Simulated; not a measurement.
Born–Oppenheimer molecular dynamics of CH2O2 + CH3F (10 atoms, charge 0, multiplicity 1). It goes on from the last frame of an earlier run, with new velocities.

Theory: RKS PBE0/6-31G.

```json
{
  "ensemble": "NVT, Nosé–Hoover chain",
  "time step": "0.5 fs",
  "steps asked": "150",
  "set temperature": "1000 K",
  "thermostat": "time constant 100 fs, chain length 3",
  "temperature schedule": "37 steps to 1000 K, then 113 steps to 250 K",
  "seed": "80485"
}
```

First frame:

```xyz
10
Properties=species:S:1:pos:R:3
C -0.147 0.254 -1.709
F 1.169 0.091 -1.183
H -0.911 0.230 -0.872
H -0.283 -0.621 -2.415
H -0.149 1.183 -2.234
O 0.983 -0.234 1.628
C -0.282 -0.212 1.958
O -1.266 -0.111 1.222
H 1.199 -0.171 0.663
H -0.308 -0.446 3.034
```

Q: How far do the bonds stretch over the last three quarters of this one trajectory? (Pairs bonded in most of those frames.)

A: 
| bond | mean (Å) | spread (Å) | shortest | longest |
| --- | --- | --- | --- | --- |
| C1–F2 | 1.463 | 0.035 | 1.42 | 1.51 |
| C1–H3 | 1.092 | 0.017 | 1.06 | 1.12 |
| C1–H4 | 1.093 | 0.019 | 1.05 | 1.13 |
| C1–H5 | 1.091 | 0.039 | 1.03 | 1.15 |
| O6–C7 | 1.357 | 0.047 | 1.27 | 1.44 |
| O6–H9 | 1.001 | 0.038 | 0.94 | 1.07 |
| C7–O8 | 1.233 | 0.028 | 1.18 | 1.28 |
| C7–H10 | 1.094 | 0.006 | 1.08 | 1.10 |

Mean temperature of the second half: 682 K. The conserved energy stayed within 0.25 meV per atom of its start (net change 0.019 meV per atom), so the integration is sound. The schedule's set-point averaged 499 K over the second half and the system 682 K, so it lags behind the ramp. A run of 0.075 ps of so small a system gives no equilibrium averages. Limits of this set-up: no polarisation functions.

Time of the run: 6.2 min on 1 thread of AMD EPYC 7R43 64-Core Processor (Zen 3) (shared host), peak memory 0.11 GiB.
